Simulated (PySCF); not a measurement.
Gas-phase reaction: 4 CH3Cl + C4H8 (1-butene) = 4 Cl + 2 C4H10 (isobutane)

Computed with PySCF and rigid-rotor harmonic-oscillator thermochemistry at 1 bar. Table values come from the NASA 1993 polynomials. † marks an energy on the PBE0/def2-TZVP geometry and frequencies; other levels use their own. MP2 and CCSD(T) freeze the core. 6-31G* has spherical d functions here. Open shells (unrestricted): Cl (multiplicity 2); the rest are closed-shell singlets. Spin-orbit splitting is ignored; it lowers the true energy and changes the entropy of Cl. MP2 isn't extrapolated to the basis-set limit. CCSD(T) isn't extrapolated to the basis-set limit.

```json
[
 {"level": "table", "ΔH°(298 K), kJ": "543.6"},
 {"level": "BLYP/def2-TZVP†", "ΔH°(298 K), kJ": "571.5"},
 {"level": "CCSD(T)/def2-SVP†", "ΔH°(298 K), kJ": "…"},
 {"level": "HF/6-31G*", "ΔH°(298 K), kJ": "…"},
 {"level": "HF/def2-TZVP†", "ΔH°(298 K), kJ": "281.4"},
 {"level": "M06-2X/def2-TZVP†", "ΔH°(298 K), kJ": "563.2"},
 {"level": "MP2/def2-SVP†", "ΔH°(298 K), kJ": "…"},
 {"level": "MP2/def2-TZVPP†", "ΔH°(298 K), kJ": "553.5"},
 {"level": "PBE0/def2-TZVP", "ΔH°(298 K), kJ": "…"},
 {"level": "r2SCAN/def2-TZVP†", "ΔH°(298 K), kJ": "560.4"}
]
```

Q: What belongs in the gaps?

A: 
- CCSD(T)/def2-SVP†, ΔH°(298 K), kJ: 397.4
- HF/6-31G*, ΔH°(298 K), kJ: 234.8
- MP2/def2-SVP†, ΔH°(298 K), kJ: 417.6
- PBE0/def2-TZVP, ΔH°(298 K), kJ: 557.3
